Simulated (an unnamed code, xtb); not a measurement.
**C4H3−: 5 structures ranked**

5 gas-phase structures of C4H3−, found in a search over its isomers (lower ones may exist). Each was relaxed with GFN2-xTB:

A. `[H]/[C-]=C\C#C`, a singlet
B. `[C-]#CC=C`, a singlet
C. `[H]/[C-]=C/C#C`, a singlet
D. a singlet given by its coordinates
E. a singlet given by its coordinates

E (Å):

```xyz
7

C     0.7025   -0.4322    0.4512
C    -0.3556    0.3750    0.2664
C    -1.3596    1.0888    0.1123
C     1.9777   -0.2563    0.7655
H     2.4931    0.7167    0.9369
H    -2.4221    1.0694   -0.0417
H     2.6560   -1.1089    0.8909
```

Close contacts (Å): C1–C2 1.34, C1–C4 1.33, C2–C3 1.24, C3–H6 1.07, C4–H5 1.11, C4–H7 1.10.

D (Å):

```yaml
atoms:
  - { symbol: C, position_ang: [-0.5420, 0.4766, 0.7735] }
  - { symbol: C, position_ang: [0.3320, -0.0436, -0.0817] }
  - { symbol: C, position_ang: [1.6507, -0.4368, -0.3529] }
  - { symbol: C, position_ang: [0.7726, -0.6424, -1.3893] }
  - { symbol: H, position_ang: [2.6336, -0.4778, 0.1003] }
  - { symbol: H, position_ang: [-1.5948, 0.6125, 0.5271] }
  - { symbol: H, position_ang: [-0.2639, 0.8031, 1.7814] }
```

Close contacts (Å): C1–C2 1.33, C2–C3 1.40, C2–C4 1.50, C3–C4 1.37, C1–H6 1.09, C1–H7 1.10, C3–H5 1.08.

Question: Which do you expect lowest at r2SCAN-D4/def2-SVPD//GFN2-xTB, and how would the others follow?

Answer: Calculated order at r2SCAN-D4/def2-SVPD//GFN2-xTB: B (0.0), E (12.7), D (17.9), A (25.7), C (27.4) kcal/mol.

Energies above the lowest of each column, in kcal/mol; the last columns are at r2SCAN-D4/def2-SVPD geometries and were run for some of them only (a dash: not run or not comparable):

| structure | GFN2-xTB | HF/STO-3G | r2SCAN-D4/def2-SVPD//GFN2-xTB | r2SCAN-D4/def2-SVPD | CCSD(T)/def2-SVPD + ΔMP2/def2-TZVPPD |
| --- | --- | --- | --- | --- | --- |
| B | 0.0 | 0.0 | 0.0 | 0.0 | 0.0 |
| E | 5.3 | 24.5 | 12.7 | 10.5 | 16.5 |
| D | 11.9 | 10.8 | 17.9 | 16.5 | – |
| A | 14.8 | 23.7 | 25.7 | – | – |
| C | 16.3 | 25.2 | 27.4 | – | – |

Every level run on B puts it lowest or level with the lowest. Frequencies (r2SCAN-D4/def2-SVPD) were run for B, E alone. Large T1 diagnostics make some coupled-cluster values less sure. ΔMP2 is the change of the MP2 energy from the smaller to the larger basis.

Over these structures GFN2-xTB departs from r2SCAN-D4/def2-SVPD//GFN2-xTB by 3.2 kcal/mol on average once a common shift is removed. The r2SCAN-D4/def2-SVPD//GFN2-xTB energy: about 0.64 s on a shared host (unnamed code, xtb 6.7.1).

Hardware for the timed runs behind this: 2 threads of Intel Xeon 6975P-C (Granite Rapids). The machines were shared with other jobs. The unnamed code was a development build.
